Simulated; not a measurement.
Input (RI-MP2/cc-pVQZ): A basis named .json is the Basis Set Exchange file of that set.

Input:
```yaml
crystal:
  periodic: [false, false, false]
  atoms:
    - {symbol: C, position_ang: [0.00338377, 0.10886783, 0.55856994]}
    - {symbol: C, position_ang: [-0.00493192, 1.40362732, -0.22443988]}
    - {symbol: C, position_ang: [0.00154860, -1.23332597, -0.22868881]}
    - {symbol: H, position_ang: [-0.86721713, 0.06866735, 1.23737251]}
    - {symbol: H, position_ang: [0.88297494, 0.07298702, 1.22592807]}
    - {symbol: H, position_ang: [0.00802955, -2.13036317, 0.42385519]}
    - {symbol: H, position_ang: [0.88047196, 1.44474346, -0.88717900]}
    - {symbol: H, position_ang: [-0.89911906, 1.44035123, -0.87554232]}
    - {symbol: H, position_ang: [-0.88326491, -1.28787415, -0.87278214]}
    - {symbol: H, position_ang: [0.87812193, -1.28352684, -0.88429978]}
basis:
  gaussian:
    orbitals: cc-pVQZ
    fitting: {mean_field: def2-universal-jkfit, correlation: cc-pVQZ-RIFIT.json}
total_charge: -1
magnetization: {spin_polarized: false}
correlation: {method: mp2, electrons: outside_noble_gas}
```

Output:

```
WARN dft: RAYON_NUM_THREADS=4 ignored (pool sized by the plan → 4); use --threads N
Functional definition: HF
integrals: 0.45 GiB planned
351 factors; integrals over basis functions are off by at most 4.1e0 eV
mean field: 1.07 GiB planned
mean field evaluation 1: about -3198.2437 eV, gradient 2.6e1 eV
mean field evaluation 2: about -3200.1028 eV, gradient 1.1e1 eV
mean field evaluation 4: about -3200.4879 eV, gradient 6.1e-1 eV
mean field evaluation 8: about -3200.4916 eV, gradient 1.8e-6 eV
mean field -3200.49161232 eV, -117.6158973817 hartree, gradient 1.8e-6 eV, S^2 0.000000; 0 other end points of the search recorded, 0 dependent functions left out
3 core orbitals not correlated
781 factors; their error is unknown
reference -3200.49161232 eV, -117.6158973817 hartree; 10, 10 occupied and 362, 362 virtual orbitals, 781 factors
second order -16.14715204 eV of doubles, -0.00000000 eV of singles
Total energy: -3216.63876437 eV, -118.2092942744 hartree
```
